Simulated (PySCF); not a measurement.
Species: C4H7O (doublet state).
Numbering: `[CH2:1][O:2][C:3](=[CH2:4])[CH3:5]` (hydrogens: H6, H7 on C1; H8, H9 on C4; H10, H11, H12 on C5)

Cartesian coordinates in Å at the GFN2-xTB level; atoms count from 1:
```
atom  x, y, z in Å
C1     2.0967    0.2589   -0.0219
O2     0.8491    0.7440   -0.0218
C3    -0.2635   -0.0247    0.0029
C4    -0.3021   -1.3627    0.0077
C5    -1.4947    0.8360    0.0190
H6     2.8600    1.0088   -0.0081
H7     2.3133   -0.7835    0.0936
H8    -1.2442   -1.8746    0.0298
H9     0.5765   -1.9792   -0.0174
H10   -1.4832    1.4879    0.8910
H11   -2.3882    0.2218    0.0440
H12   -1.5185    1.4666   -0.8683
```

The hyperfine couplings belong to this conformer and change with its torsions.

Method used: PySCF, UKS B3LYP, pcH-1 on C H O, non-relativistic, mean-field spin-orbit, GIAO. Geometry: GFN2-xTB, one conformer, isolated molecule. The geometry wasn't refined by DFT: couplings that depend on bond lengths, twists or pyramidal angles can differ widely from those at the functional's own minimum. No stability test was run, so a lower SCF solution isn't excluded.

Principal values of hyperfine tensors in MHz (contact and dipolar terms together), for some of the nuclei:

| atom | isotope | A1 | A2 | A3 |
| --- | --- | --- | --- | --- |
| C1 | 13C | 10.20 | 12.47 | 239.16 |
| H6 | 1H | -97.72 | -61.37 | -24.60 |
| O2 | 17O | -65.20 | 8.56 | 11.18 |
| C4 | 13C | -1.24 | 0.87 | 22.06 |
| H9 | 1H | -9.00 | -6.90 | -5.12 |
| H8 | 1H | -11.80 | -7.64 | -1.26 |
| C3 | 13C | -11.35 | -5.52 | -2.17 |
| H12 | 1H | -2.65 | -2.48 | 1.89 |

Q: Give the isotropic coupling of each nucleus in MHz and in mT (g = 2.0030), and the anisotropic part.

A: a_iso = (A1 + A2 + A3)/3, Ti = Ai − a_iso; 1 mT corresponds to 28.034 MHz.

| atom | a_iso (MHz) | a_iso (mT) | T1 | T2 | T3 |
| --- | --- | --- | --- | --- | --- |
| C1 | 87.28 | 3.113 | -77.08 | -74.81 | 151.89 |
| H6 | -61.23 | -2.184 | -36.49 | -0.14 | 36.63 |
| O2 | -15.15 | -0.540 | -50.05 | 23.71 | 26.34 |
| C4 | 7.23 | 0.258 | -8.47 | -6.36 | 14.83 |
| H9 | -7.01 | -0.250 | -1.99 | 0.11 | 1.89 |
| H8 | -6.90 | -0.246 | -4.90 | -0.74 | 5.64 |
| C3 | -6.35 | -0.226 | -5.01 | 0.83 | 4.18 |
| H12 | -1.08 | -0.038 | -1.57 | -1.40 | 2.97 |

Q: What spin density at the nucleus of C4 lies behind its contact coupling (g_N = 1.40482)?

A: a_FC = 800.24 MHz bohr³ × g_N × ρ(0)/(2S). With a_FC = 7.23 MHz and 2S = 1, ρ(0) = 0.006431 bohr⁻³.

Q: H7 (1H, g_N = 5.58569) isn't in the table. Its spin density at the nucleus is -0.01378 bohr⁻³. What is its contact coupling?

A: By the same relation, a_FC = -61.6 MHz. Its full tensor has the principal values -97.86, -61.08, -25.84 MHz.

Q: Name the largest traceless tensor T of the table and describe it.

A: C1: -77.1, -74.8, 151.9 MHz, axial, in the ratio −1:−1:+2, the form that spin in one p orbital centred on that nucleus gives.

Q: In a single crystal, with the field along each principal axis of the tensor of H6 in turn, what first-order splitting does this nucleus give (isotropic g, quadrupole terms neglected)?

A: 2 lines (I = 1/2), spaced by |A_i|/(g × 13.996): 3.49, 2.19, 0.88 mT along the axes of A1, A2 and A3.

The PySCF run behind this (12 atoms in its input) took 29 s of wall time on one thread of AMD EPYC 7R43, with a peak memory of 0.67 GiB. The host was shared with other jobs, which can slow a run.
